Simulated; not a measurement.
Job for the program: R-CCSD(T)/cc-pVQZ on CH3NO (SMILES NC=O), a point of a torsion scan.

Input:
```yaml
crystal:
  periodic: [false, false, false]
  atoms:
    - {symbol: N, position_ang: [-0.69556489, -0.10131200, -0.21279273]}
    - {symbol: C, position_ang: [0.65427876, -0.00321304, 0.02084215]}
    - {symbol: O, position_ang: [1.44865792, -0.87865479, -0.17705813]}
    - {symbol: H, position_ang: [-1.19054414, -0.83203934, 0.27893219]}
    - {symbol: H, position_ang: [-1.19737057, 0.77259741, -0.11111550]}
    - {symbol: H, position_ang: [0.98054289, 1.04262371, 0.20118809]}
basis:
  gaussian:
    orbitals: cc-pVQZ
magnetization: {spin_polarized: false}
correlation: {method: ccsd_t, electrons: outside_noble_gas}
scf: {lower_state_search: off}
```

The head of its log:

```
WARN dft: RAYON_NUM_THREADS=1 ignored (pool sized by the plan → 1); use --threads N
Functional definition: HF
these checks for a lower state are left out or cut short: stability, starts, cluster_reference, orbital_swaps, neighbouring_geometries, increment
integrals: 1.69 GiB planned
1516 factors; integrals over basis functions are off by at most 9.0e-4 eV
mean field: 0.78 GiB planned
mean field evaluation 1: about -4595.5984 eV, gradient 4.0e1 eV
mean field evaluation 2: about -4595.5990 eV, gradient 4.0e1 eV
mean field evaluation 4: about -4598.7646 eV, gradient 4.0e0 eV
mean field evaluation 8: about -4598.8220 eV, gradient 4.7e-1 eV
mean field -4598.82421427 eV, -169.0036726793 hartree, gradient 3.7e-6 eV, S^2 0.000000; 0 other end points of the search recorded, 0 dependent functions left out
3 core orbitals not correlated
reference -4598.82421427 eV, -169.0036726793 hartree; 9, 9 occupied and 243, 243 virtual orbitals, 1516 factors
```

**Question.** Give the final energy of this run.

**Answer.** -169.6850 hartree (reference determinant -169.0037, T1 diagnostic 0.015).
